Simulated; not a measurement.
# AlClH5N: two geometries relaxed, part 2 of 2

Aim: relax the geometries before and after the reaction (ligand exchange), and see whether they are two minima and how far apart in energy. Meant to form: Al1–N5, H8–Cl2; to break: Al1–Cl2, H8–N5. The start is a guess near the saddle point, from which both ends are pulled out.

RKS PBE/def2-SVP. Earlier steps stand in the parts before.

## Step 4: A restrained relaxation towards end B

Springs on the bonds that form and break draw the guess towards this end; the thresholds are loose.

Contents of input.yaml:

```yaml
crystal:
  periodic: [false, false, false]
  atoms:
    - { symbol: Al, position_ang: [0.0, 0.0, 0.0] }
    - { symbol: Cl, position_ang: [0.0, 0.0, 2.58] }
    - { symbol: H, position_ang: [1.351, 0.0, -0.78] }
    - { symbol: H, position_ang: [-1.351, 0.0, -0.78] }
    - { symbol: "N", position_ang: [0.0928, -2.1047, 0.7] }
    - { symbol: H, position_ang: [-0.4256, -2.8627, 0.1705] }
    - { symbol: H, position_ang: [0.6555, -2.3517, 1.5637] }
    - { symbol: H, position_ang: [0.0645, -1.4634, 1.8747] }
basis:
  gaussian: { orbitals: def2-SVP }
hamiltonian:
  xc: pbe
relax:
  f_tol: 0.15
  max_steps: 25
  restrain:
    - { distance: [0, 4], at: 1.92, k: 30.0 }
    - { distance: [7, 1], at: 1.37, k: 30.0 }
    - { distance: [0, 1], at: 3.43, k: 30.0 }
    - { distance: [7, 4], at: 2.26, k: 30.0 }
output:
  orbitals: {}
```

Run with:

```
$ dft run input.yaml --threads 2 --pin off --max-ram 3072MiB --backend cpu --events-out ev --progress --plain --runs-dir out
```

Standard output:

```text
Warning: RAYON_NUM_THREADS=2 ignored (pool sized by the plan → 2); use --threads N
The last accepted step is kept in <dir> (removed where the run ends without a failure and the disk answers)
Engine: dft, aarch64-unknown-linux-gnu
Functional definition: PBE
  parameter kappa = 0.804
  parameter beta = 0.06672455060314922
  exchange = pbe_x(kappa = kappa, mu = beta*pi^2/3)
  correlation = pbe_c(beta = beta)
850 factors; their error is unknown
mean field evaluation 1: about -20664.2843 eV, gradient 5.9e1 eV
mean field evaluation 2: about -20593.2948 eV, gradient 1.3e2 eV
mean field evaluation 4: about -20671.6432 eV, gradient 1.2e1 eV
mean field evaluation 8: about -20671.9977 eV, gradient 5.7e-2 eV
mean field evaluation 16: about -20671.9522 eV, gradient 1.7e-5 eV
mean field -20671.95222053 eV, -759.6802321520 hartree, gradient 1.7e-5 eV, S^2 0.000000; 0 other end points of the search recorded, 0 dependent functions left out
the calculation of the forces begins
reference -20671.95225734 eV, -759.6802335049 hartree; 21, 21 occupied and 54, 54 virtual orbitals, 850 factors
relax step   1: F+E_penalty+E_count = -20671.95222053 eV  Δ(F+E_penalty+E_count) = +0.000e0 eV  max|allowed force component| = 2.984e0 eV/Å  E_restraint = 25.90202623 eV  max|allowed force component, restraints' pulls added| = 2.654e1 eV/Å  Δτ_max = 0.0000 Å  (26 SCF iters, accepted)
  distance Al 0 - N 4 = 2.2200 Å
  distance H 7 - Cl 1 = 1.6258 Å
  distance Al 0 - Cl 1 = 2.5800 Å
  distance H 7 - N 4 = 1.3387 Å
these checks for a lower state are left out or cut short: starts, cluster_reference, orbital_swaps, neighbouring_geometries, increment
850 factors; their error is unknown
mean field -20672.01492289 eV, -759.6825364212 hartree, gradient 1.1e-5 eV, S^2 0.000000; 0 other end points of the search recorded, 0 dependent functions left out
the calculation of the forces begins
reference -20672.01496007 eV, -759.6825377876 hartree; 21, 21 occupied and 54, 54 virtual orbitals, 850 factors
relax step   2: F+E_penalty+E_count = -20672.01492289 eV  Δ(F+E_penalty+E_count) = -6.270e-2 eV  max|allowed force component| = 3.476e0 eV/Å  E_restraint = 11.14601788 eV  max|allowed force component, restraints' pulls added| = 1.844e1 eV/Å  Δτ_max = 0.1948 Å  (32 SCF iters, accepted)
  distance Al 0 - N 4 = 2.1235 Å
  distance H 7 - Cl 1 = 1.5079 Å
  distance Al 0 - Cl 1 = 2.8932 Å
  distance H 7 - N 4 = 1.6319 Å
these checks for a lower state are left out or cut short: starts, cluster_reference, orbital_swaps, neighbouring_geometries, increment
850 factors; their error is unknown
mean field evaluation 32: about -20672.2694 eV, gradient 6.7e-6 eV
mean field -20672.26942221 eV, -759.6918890986 hartree, gradient 6.7e-6 eV, S^2 0.000000; 0 other end points of the search recorded, 0 dependent functions left out
the calculation of the forces begins
reference -20672.26946011 eV, -759.6918904917 hartree; 21, 21 occupied and 54, 54 virtual orbitals, 850 factors
relax step   3: F+E_penalty+E_count = -20672.26942221 eV  Δ(F+E_penalty+E_count) = -2.545e-1 eV  max|allowed force component| = 3.464e0 eV/Å  E_restraint = 2.99319042 eV  max|allowed force component, restraints' pulls added| = 9.067e0 eV/Å  Δτ_max = 0.1948 Å  (32 SCF iters, accepted)
  distance Al 0 - N 4 = 2.0171 Å
  distance H 7 - Cl 1 = 1.3952 Å
  distance Al 0 - Cl 1 = 3.1344 Å
  distance H 7 - N 4 = 1.9405 Å
these checks for a lower state are left out or cut short: starts, cluster_reference, orbital_swaps, neighbouring_geometries, increment
850 factors; their error is unknown
mean field -20672.93848020 eV, -759.7164765262 hartree, gradient 2.2e-5 eV, S^2 0.000000; 0 other end points of the search recorded, 0 dependent functions left out
the calculation of the forces begins
reference -20672.93851873 eV, -759.7164779422 hartree; 21, 21 occupied and 54, 54 virtual orbitals, 850 factors
relax step   4: F+E_penalty+E_count = -20672.93848020 eV  Δ(F+E_penalty+E_count) = -6.691e-1 eV  max|allowed force component| = 1.918e0 eV/Å  E_restraint = 0.11335682 eV  max|allowed force component, restraints' pulls added| = 1.918e0 eV/Å  Δτ_max = 0.1946 Å  (32 SCF iters, accepted)
  distance Al 0 - N 4 = 1.9008 Å
  distance H 7 - Cl 1 = 1.3354 Å
  distance Al 0 - Cl 1 = 3.3769 Å
  distance H 7 - N 4 = 2.2037 Å
these checks for a lower state are left out or cut short: starts, cluster_reference, orbital_swaps, neighbouring_geometries, increment
850 factors; their error is unknown
mean field -20673.26716762 eV, -759.7285555663 hartree, gradient 6.3e-6 eV, S^2 0.000000; 0 other end points of the search recorded, 0 dependent functions left out
the calculation of the forces begins
reference -20673.26720646 eV, -759.7285569936 hartree; 21, 21 occupied and 54, 54 virtual orbitals, 850 factors
relax step   5: F+E_penalty+E_count = -20673.26716762 eV  Δ(F+E_penalty+E_count) = -3.287e-1 eV  max|allowed force component| = 1.125e0 eV/Å  E_restraint = 0.03170469 eV  max|allowed force component, restraints' pulls added| = 8.767e-1 eV/Å  Δτ_max = 0.1946 Å  (25 SCF iters, accepted)
  distance Al 0 - N 4 = 1.8840 Å
  distance H 7 - Cl 1 = 1.3418 Å
  distance Al 0 - Cl 1 = 3.4307 Å
  distance H 7 - N 4 = 2.2557 Å
these checks for a lower state are left out or cut short: starts, cluster_reference, orbital_swaps, neighbouring_geometries, increment
850 factors; their error is unknown
mean field -20673.43725931 eV, -759.7348063206 hartree, gradient 7.8e-6 eV, S^2 0.000000; 0 other end points of the search recorded, 0 dependent functions left out
the calculation of the forces begins
reference -20673.43729837 eV, -759.7348077560 hartree; 21, 21 occupied and 54, 54 virtual orbitals, 850 factors
relax step   6: F+E_penalty+E_count = -20673.43725931 eV  Δ(F+E_penalty+E_count) = -1.701e-1 eV  max|allowed force component| = 1.214e0 eV/Å  E_restraint = 0.03068319 eV  max|allowed force component, restraints' pulls added| = 6.822e-1 eV/Å  Δτ_max = 0.1999 Å  (26 SCF iters, accepted)
  distance Al 0 - N 4 = 1.8832 Å
  distance H 7 - Cl 1 = 1.3447 Å
  distance Al 0 - Cl 1 = 3.4305 Å
  distance H 7 - N 4 = 2.2530 Å
these checks for a lower state are left out or cut short: starts, cluster_reference, orbital_swaps, neighbouring_geometries, increment
850 factors; their error is unknown
mean field -20673.52487797 eV, -759.7380262471 hartree, gradient 6.3e-6 eV, S^2 0.000000; 0 other end points of the search recorded, 0 dependent functions left out
the calculation of the forces begins
reference -20673.52491693 eV, -759.7380276787 hartree; 21, 21 occupied and 54, 54 virtual orbitals, 850 factors
relax step   7: F+E_penalty+E_count = -20673.52487797 eV  Δ(F+E_penalty+E_count) = -8.762e-2 eV  max|allowed force component| = 1.101e0 eV/Å  E_restraint = 0.03345198 eV  max|allowed force component, restraints' pulls added| = 3.725e-1 eV/Å  Δτ_max = 0.2000 Å  (27 SCF iters, accepted)
  distance Al 0 - N 4 = 1.8793 Å
  distance H 7 - Cl 1 = 1.3480 Å
  distance Al 0 - Cl 1 = 3.4300 Å
  distance H 7 - N 4 = 2.2507 Å
these checks for a lower state are left out or cut short: starts, cluster_reference, orbital_swaps, neighbouring_geometries, increment
850 factors; their error is unknown
mean field evaluation 64: about -20673.6119 eV, gradient 1.6e-1 eV
mean field -20673.56976046 eV, -759.7396756481 hartree, gradient 1.4e-5 eV, S^2 0.000000; 0 other end points of the search recorded, 0 dependent functions left out
the calculation of the forces begins
reference -20673.56979985 eV, -759.7396770954 hartree; 21, 21 occupied and 54, 54 virtual orbitals, 850 factors
relax step   8: F+E_penalty+E_count = -20673.56976046 eV  Δ(F+E_penalty+E_count) = -4.488e-2 eV  max|allowed force component| = 1.232e0 eV/Å  E_restraint = 0.03699807 eV  max|allowed force component, restraints' pulls added| = 1.120e-1 eV/Å  Δτ_max = 0.2000 Å  (25 SCF iters, accepted)
  distance Al 0 - N 4 = 1.8781 Å
  distance H 7 - Cl 1 = 1.3456 Å
  distance Al 0 - Cl 1 = 3.4283 Å
  distance H 7 - N 4 = 2.2493 Å
these checks for a lower state are left out or cut short: starts, cluster_reference, orbital_swaps, neighbouring_geometries, increment
850 factors; their error is unknown
mean field -20673.53192237 eV, -759.7382851238 hartree, gradient 1.0e-5 eV, S^2 0.000000; 0 other end points of the search recorded, 0 dependent functions left out
the calculation of the forces begins
reference -20673.53196193 eV, -759.7382865775 hartree; 21, 21 occupied and 54, 54 virtual orbitals, 850 factors
relax step   9: F+E_penalty+E_count = -20673.53192237 eV  Δ(F+E_penalty+E_count) = +3.784e-2 eV  max|allowed force component| = 1.061e0 eV/Å  E_restraint = 0.02669984 eV  max|allowed force component, restraints' pulls added| = 1.143e0 eV/Å  Δτ_max = 0.1650 Å  (28 SCF iters, rejected (line search))
  distance Al 0 - N 4 = 1.8787 Å
  distance H 7 - Cl 1 = 1.3728 Å
  distance Al 0 - Cl 1 = 3.4312 Å
  distance H 7 - N 4 = 2.2519 Å
these checks for a lower state are left out or cut short: starts, cluster_reference, orbital_swaps, neighbouring_geometries, increment
850 factors; their error is unknown
mean field -20673.56834972 eV, -759.7396238043 hartree, gradient 2.6e-5 eV, S^2 0.000000; 0 other end points of the search recorded, 0 dependent functions left out
the calculation of the forces begins
reference -20673.56838923 eV, -759.7396252564 hartree; 21, 21 occupied and 54, 54 virtual orbitals, 850 factors
relax step  10: F+E_penalty+E_count = -20673.56834972 eV  Δ(F+E_penalty+E_count) = +1.411e-3 eV  max|allowed force component| = 1.114e0 eV/Å  E_restraint = 0.03119176 eV  max|allowed force component, restraints' pulls added| = 2.342e-1 eV/Å  Δτ_max = 0.0802 Å  (26 SCF iters, accepted)
  distance Al 0 - N 4 = 1.8792 Å
  distance H 7 - Cl 1 = 1.3533 Å
  distance Al 0 - Cl 1 = 3.4260 Å
  distance H 7 - N 4 = 2.2492 Å
these checks for a lower state are left out or cut short: starts, cluster_reference, orbital_swaps, neighbouring_geometries, increment
850 factors; their error is unknown
mean field -20673.57270809 eV, -759.7397839716 hartree, gradient 1.7e-5 eV, S^2 0.000000; 0 other end points of the search recorded, 0 dependent functions left out
the calculation of the forces begins
reference -20673.57274759 eV, -759.7397854229 hartree; 21, 21 occupied and 54, 54 virtual orbitals, 850 factors
relax step  11: F+E_penalty+E_count = -20673.57270809 eV  Δ(F+E_penalty+E_count) = -4.358e-3 eV  max|allowed force component| = 1.250e0 eV/Å  E_restraint = 0.03355468 eV  max|allowed force component, restraints' pulls added| = 1.034e-2 eV/Å  Δτ_max = 0.0201 Å  (27 SCF iters, accepted)
  distance Al 0 - N 4 = 1.8796 Å
  distance H 7 - Cl 1 = 1.3481 Å
  distance Al 0 - Cl 1 = 3.4265 Å
  distance H 7 - N 4 = 2.2494 Å
850 factors; their error is unknown
mean field evaluation 96: about -20673.4609 eV, gradient 7.3e0 eV
mean field -20673.57270809 eV, -759.7397839716 hartree, gradient 1.6e-5 eV, S^2 0.000000; 1 other end points of the search recorded, 0 dependent functions left out
the calculation of the forces begins
reference -20673.57274759 eV, -759.7397854229 hartree; 21, 21 occupied and 54, 54 virtual orbitals, 850 factors
Total energy: -20673.57274759 eV, -759.7397854229 hartree
Atom 0 at     0.077167    -0.494397    -0.338223 Å, force     0.026961    -1.060045     0.624953 eV/Å
Atom 1 at    -0.193071     0.190370     3.008286 Å, force     0.065597    -0.604331    -0.419562 eV/Å
Atom 2 at     1.483328     0.210612    -0.582981 Å, force     0.000448     0.000417     0.000982 eV/Å
Atom 3 at    -1.361152     0.014812    -0.792575 Å, force    -0.000579     0.002389     0.003476 eV/Å
Atom 4 at     0.131679    -2.185898     0.479505 Å, force    -0.065819     1.250163    -0.250797 eV/Å
Atom 5 at    -0.672842    -2.817792     0.527686 Å, force     0.001054     0.000687     0.001879 eV/Å
Atom 6 at     0.997220    -2.705640     0.650974 Å, force     0.002038    -0.001281    -0.000535 eV/Å
Atom 7 at    -0.075128    -0.994567     2.376228 Å, force    -0.029701     0.412002     0.039604 eV/Å
Dipole moment:     0.043601    -0.501911    -0.158641 e Å
```

Wall time 13 s (2 threads of Arm Neoverse V1, shared host); peak memory 0.14 GiB.

Relaxation path:

| step | energy from step 1 (eV) | largest force component (eV/Å) |
| --- | --- | --- |
| 1 | 0.0000 | 2.9842 |
| 2 | -0.0627 | 3.4763 |
| 3 | -0.3172 | 3.4636 |
| 4 | -0.9863 | 1.9183 |
| 5 | -1.3149 | 1.1248 |
| 6 | -1.4850 | 1.2143 |
| 7 | -1.5727 | 1.1011 |
| 8 | -1.6175 | 1.2315 |
| 9x | -1.5797 | 1.0613 |
| 10 | -1.6161 | 1.1136 |
| 11 | -1.6205 | 1.2502 |

Step 1 is the start. 1 step was tried and not accepted (9; marked x where the table lists them). Energies and forces in the table leave out the springs, which the log lists apart; the run stops on the force with the springs' pull added.

After: Bond lengths: Al1–H3 1.592 Å, Al1–H4 1.592 Å, Al1–N5 1.880 Å, N5–H6 1.024 Å, N5–H7 1.024 Å, Cl2–H8 1.348 Å. Angles: H3–Al1–H4 127.8°, H3–Al1–N5 116.1°, H4–Al1–N5 116.0°, Al1–N5–H6 123.6°, Al1–N5–H7 123.6°, H6–N5–H7 110.1°.

Pairs that crossed the distance rule for bonds on the way: came closer Cl2–H8; moved apart Al1–Cl2.

## Step 5: End point B

It starts where the restrained run ended.

Contents of input.yaml:

```yaml
crystal:
  periodic: [false, false, false]
  atoms:
    - { symbol: Al, position_ang: [0.077167, -0.494397, -0.338223] }
    - { symbol: Cl, position_ang: [-0.193071, 0.19037, 3.008286] }
    - { symbol: H, position_ang: [1.483328, 0.210612, -0.582981] }
    - { symbol: H, position_ang: [-1.361152, 0.014812, -0.792575] }
    - { symbol: "N", position_ang: [0.131679, -2.185898, 0.479505] }
    - { symbol: H, position_ang: [-0.672842, -2.817792, 0.527686] }
    - { symbol: H, position_ang: [0.99722, -2.70564, 0.650974] }
    - { symbol: H, position_ang: [-0.075128, -0.994567, 2.376228] }
basis:
  gaussian: { orbitals: def2-SVP }
hamiltonian:
  xc: pbe
relax:
  f_tol: 0.03
  max_steps: 50
```

Run with:

```
$ dft run input.yaml --threads 2 --pin off --max-ram 3072MiB --backend cpu --events-out ev --progress --plain --runs-dir out
```

Standard output (excerpt; [...] marks lines left out):

```text
Warning: RAYON_NUM_THREADS=2 ignored (pool sized by the plan → 2); use --threads N
[...]
Functional definition: PBE
[...]
850 factors; their error is unknown
[...]
mean field -20673.57270246 eV, -759.7397837643 hartree, gradient 4.3e-5 eV, S^2 0.000000; 0 other end points of the search recorded, 0 dependent functions left out
[...]
reference -20673.57274176 eV, -759.7397852089 hartree; 21, 21 occupied and 54, 54 virtual orbitals, 850 factors
relax step   1: F+E_penalty+E_count = -20673.57270246 eV  Δ(F+E_penalty+E_count) = +0.000e0 eV  max|allowed force component| = 1.250e0 eV/Å  Δτ_max = 0.0000 Å  (25 SCF iters, accepted)
[...]
relax step   4: F+E_penalty+E_count = -20673.99012919 eV  Δ(F+E_penalty+E_count) = -1.611e-1 eV  max|allowed force component| = 1.796e0 eV/Å  Δτ_max = 0.1956 Å  (32 SCF iters, accepted)
[...]
reference -20675.48969452 eV, -759.8102319233 hartree; 21, 21 occupied and 54, 54 virtual orbitals, 850 factors
Total energy: -20675.48969452 eV, -759.8102319233 hartree
Atom 0 at    -0.001804    -0.101964     0.248163 Å, force     0.003920    -0.006388     0.004628 eV/Å
Atom 1 at    -0.276964     0.706335     2.249528 Å, force     0.000437    -0.000537    -0.001629 eV/Å
Atom 2 at     1.458968     0.121361    -0.377947 Å, force    -0.000822     0.002275    -0.002008 eV/Å
Atom 3 at    -1.318621    -0.117821    -0.668369 Å, force    -0.001697    -0.000008    -0.001166 eV/Å
Atom 4 at     0.117202    -2.090037     0.860382 Å, force    -0.019053     0.006950     0.000208 eV/Å
Atom 5 at    -0.721365    -2.642282     0.629580 Å, force     0.006201     0.002320    -0.006576 eV/Å
Atom 6 at     0.937438    -2.596586     0.498116 Å, force     0.006627    -0.006104    -0.003459 eV/Å
Atom 7 at     0.192346    -2.061506     1.889448 Å, force     0.004386     0.001493     0.010003 eV/Å
Dipole moment:     0.104452    -1.230803     0.026515 e Å
```

Run time: 17 s. Hardware: 2 threads of Arm Neoverse V1, shared host; peak memory 0.14 GiB.

Step by step:

| step | energy from step 1 (eV) | largest force component (eV/Å) |
| --- | --- | --- |
| 1 | 0.0000 | 1.2501 |
| 2 | -0.1571 | 0.4265 |
| 3 | -0.2563 | 1.0523 |
| 4 | -0.4174 | 1.7959 |
| 5 | -0.5868 | 1.7758 |
| 6 | -1.0922 | 1.9063 |
| 7 | -1.3159 | 4.2585 |
| 8 | -1.7277 | 1.7027 |
| 9 | -1.8653 | 0.4947 |
| 10x | -1.8516 | 0.5721 |
| 11 | -1.9015 | 0.2086 |
| 12 | -1.9052 | 0.2031 |
| 13 | -1.9158 | 0.1448 |
| 14 | -1.9167 | 0.0386 |
| 15 | -1.9170 | 0.0191 |

Step 1 is the start. 1 step was tried and not accepted (10; marked x where the table lists them).

After: Bond lengths: Al1–Cl2 2.176 Å, Al1–H3 1.605 Å, Al1–H4 1.604 Å, Al1–N5 2.084 Å, N5–H6 1.030 Å, N5–H7 1.030 Å, N5–H8 1.032 Å. Angles: Cl2–Al1–H3 115.0°, Cl2–Al1–H4 115.2°, Cl2–Al1–N5 95.2°, H3–Al1–H4 121.7°, H3–Al1–N5 101.3°, H4–Al1–N5 101.8°, Al1–N5–H6 113.5°, Al1–N5–H7 114.3°, Al1–N5–H8 105.7°, H6–N5–H7 107.8°, H6–N5–H8 107.3°, H7–N5–H8 107.8°.

Pairs that crossed the distance rule for bonds on the way: came closer Al1–Cl2, N5–H8; moved apart Cl2–H8.

## Step 6: Results

The summary covers parts 1 to 2.

```
                           quantity                     value
                              end A   7 moves, 0.961 eV lower
                              end B  13 moves, 1.917 eV lower
largest difference between the ends                    0.24 Å
            end B relative to end A                 +0.000 eV
```

**Reading.** Both starts fell into the same minimum (no atom differs by more than 0.24 Å), so from this start no second minimum was found and no band was run; another arrangement could still be one.
